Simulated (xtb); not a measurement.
xtb input:

```bash
xtb mol.xyz --gfn 2 --ohess tight --chrg -1 --uhf 0
```
mol.xyz:
```
9

C     -0.10417347    -0.80203795     0.78484599
C     -0.11890722     0.50660924     0.83933710
C     -0.13660656    -0.92485857    -0.71584325
C     -0.09323035     0.65571788    -0.68441678
H     -0.11492579    -1.54765660     1.60918600
H     -0.09081529     1.25205553     1.58624665
H      0.80717644    -1.39042408    -1.14066393
H      0.81000821     1.13195992    -1.12466976
H     -0.97978864     1.10434981    -1.13828015
```

Q: What final total energy does it print?

A: -11.15375 Eh (GFN2-xTB).

It need not be the lowest isomer of its formula. Whether it binds its extra electron was not tested at this geometry.
